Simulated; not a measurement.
For Si3N4 (P31c, No. 159), LDA (plane waves, PAW) gives:

```
Property                             Value
---------------------------------  -------
electronic dielectric constant ε∞     4.27
polycrystal shear modulus          134 GPa
```

### Question
What does PBEsol (PAW) give for the same quantities?

### Answer

- high-frequency dielectric constant: 4.33 (rises by 1.4 %)
- Voigt–Reuss–Hill shear modulus: 130 GPa (falls by 3.0 %)

Changes are worked out from the printed values.

Unless a cell is named, each level is at its own relaxed cell.

Caveats: the relaxation kept the start's symmetry; phonons at Γ and M show no imaginary modes in the relaxed cells (LDA, PBEsol). The program's density-functional and Hartree–Fock values are scalar-relativistic unless marked +SOC, with PAW data made under PBE.
